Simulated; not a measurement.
`CC(C)C(C)C` + `C#CN` → `C#CNC` + `CCC(C)C`  (substitution at a C–C bond)

Program: an electronic-structure code. Geometries: PBE0-D4/def2-TZVP. ΔE: electronic, gas phase. CBS: MP2 limit from def2 TZ/QZ plus the TZ coupled-cluster correction, frozen cores. This one scheme is used for every species. DFT in def2-TZVPP. Each species was taken in one conformer, which may not be the lowest.

```
             level  ΔE (kJ/mol)  difference from CCSD(T)/CBS
           BLYP-D4         21.9                         -8.5
          BHLYP-D4         23.7                         -6.7
            B2PLYP         21.7                         -8.7
            revPBE         14.9                        -15.5
              BLYP         12.4                        -18.0
             BHLYP         18.2                        -12.2
SCS-MP2/def2-TZVPP         27.5                         -2.9
CCSD(T)/def2-TZVPP         29.8                         -0.6
     HF/def2-QZVPP         13.4                        -17.0
    CCSD/CBS(def2)         28.8                         -1.6
       CCSD(T)/CBS         30.4                            0
```

Largest T1 diagnostic among the species: 0.012.

The D4 term adds +7.4 kJ/mol with B3LYP and +4.3 kJ/mol with PBE0; it sums over pairs of atoms, weighted by their polarisabilities, and B3LYP, whose exchange is more repulsive, gets the larger term. At CCSD(T), def2-SVP lies −5.2 kJ/mol from the extrapolated value and def2-TZVPP −0.6 kJ/mol.

B3LYP here is the variant with VWN-RPA as its local correlation; programs differ in this.

CCSD(T)/CBS has its own doubt, a few kJ/mol and more with outer-core shells, so smaller differences from it don't rank the levels.

Wall times of runs on species here (6 to 20 atoms): PBE0-D4/def2-TZVPP single point (4 runs), 0.6 to 21 s each on 2 threads, plus one NVIDIA H100 GPU for 2 of the runs; CCSD(T)/def2-QZVPP single point, 2.9 min on 2 threads. The processor was AMD EPYC 7R13 (where recorded). Some hosts and some GPUs were shared with other jobs. The program was a development build.
